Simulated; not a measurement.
## Reading a saddle point

A first-order saddle point of CH$_{3}$S, doublet, PBE0-D4/def2-TZVP, with one imaginary mode of 1556i cm⁻¹:

| atom | x (Å) | y (Å) | z (Å) |
| --- | --- | --- | --- |
| H1 | -1.0606 | -0.3021 | -0.2326 |
| C2 | 0.3073 | 0.2290 | -0.0183 |
| S3 | -0.3969 | -1.2649 | 0.6105 |
| H4 | 0.8735 | 0.2079 | -0.9412 |
| H5 | 0.2765 | 1.1301 | 0.5816 |

Computed with an electronic-structure code (basis: def2-TZVPP and def2-QZVPP); correlated methods freeze the cores; orbitals are unrestricted. Extrapolation: Hartree–Fock as exp(−7.88 √X), correlation as X^−2.97.

Which contacts change along the imaginary mode, and what lies on either side? (A judgement: the text doesn't fix the answer.)

Computed: The step is CH₃S ([CH3][S]) → CH₃S ([CH2][SH]). Shortening one way: H1–S3; lengthening the same way: H1–C2.
```json
{"pair": "H1–S3", "one side (Å)": "2.34", "saddle (Å)": "1.44", "other side (Å)": "1.34"}
{"pair": "H1–C2", "one side (Å)": "1.10", "saddle (Å)": "1.48", "other side (Å)": "2.32"}
```

Which side is lower, and how far does the saddle lie above each? (To be estimated.)

The calculation gives: The side with H1–C2 short is lower by 42.6 kJ/mol; the saddle lies 168.2 kJ/mol above it and 125.5 kJ/mol above the other (CCSD(T) at an estimated basis limit (MP2 extrapolated from triple and quadruple zeta, plus CCSD(T) − MP2 in triple zeta); electronic energies).

T1 diagnostic: at most 0.020. ⟨S²⟩ of the unrestricted Hartree–Fock references: 0.76 to 0.81 (a pure state has 0.75). The unrestricted reference is spin-contaminated, which hurts MP2 most.

Labels in which every atom is bracketed show which atoms are joined, not bond orders.

For scale, one of the runs: CCSD(T)/def2-TZVPP, 115 basis functions, launched by `dft run in.yaml --threads 2 --pin off --events-out ev --progress --plain --max-ram 4352MiB`. Hardware: 2 CPU threads of an Arm Neoverse V1, shared host. Wall time 12 s; peak host memory 0.89 GiB.
